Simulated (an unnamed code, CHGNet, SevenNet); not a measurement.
# Fluorite SrCl2, enthalpy of formation

Reference value: -2.864 eV/atom (measured, 298 K, copied from a table, unchecked, not corrected to a static lattice; as tabulated in NASA TM-4513).

```tsv
level (code)	value (eV/atom)	difference (eV/atom)
CHGNet 0.3.0 (CHGNet)	-2.892	-0.028
CHGNet-r²SCAN (CHGNet)	-2.886	-0.022
SevenNet-l3i5 (SevenNet)	-2.528	+0.336
LDA (unnamed code)	-2.750	+0.114
PBE (unnamed code)	-2.541	+0.323
PBEsol (unnamed code)	-2.577	+0.287
PBE-D3(BJ) (unnamed code)	-2.684	+0.180
PBE-D4 (unnamed code)	-2.674	+0.190
rVV10 (unnamed code)	-2.756	+0.108
r²SCAN (unnamed code)	-2.855	+0.009
HSE06 (unnamed code)	-2.677	+0.187
PBE0 (unnamed code)	-2.695	+0.169
```

Leaving aside CHGNet 0.3.0, CHGNet-r²SCAN, SevenNet-l3i5, which can be fitted to such values or carry a doubt: Closest of these to the reference: r²SCAN (+0.009 eV/atom). PBE (+0.323 eV/atom) misses by most. Of these only r²SCAN lands within 0.1 eV/atom.

The reference has no zero-point or thermal correction, while the calculations are for a static lattice, so the differences are not the levels' errors alone.  CHGNet 0.3.0, CHGNet-r²SCAN, SevenNet-l3i5: a reference is a gas molecule, outside the model's training data. CHGNet 0.3.0: the energies of CHGNet 0.3.0 hold corrections fitted to measured formation enthalpies. HSE06, PBE0: hybrids on metals are sensitive to the k mesh and can open a false gap. Values are at the level's own relaxed cell; PBE0 at the r²SCAN cell. PBE-D4: an interatomic distance lies near a switch of the dispersion term, which can move the relaxed cell. The unnamed code's density-functional and Hartree–Fock values are scalar-relativistic unless marked +SOC, with PAW data made under PBE.

Machine-learned potentials (CHGNet 0.3.0, CHGNet-r²SCAN, SevenNet-l3i5) are trained on DFT data, which may include these solids.

Differences are worked out from the printed values.

The unnamed code is a program for electronic structure.
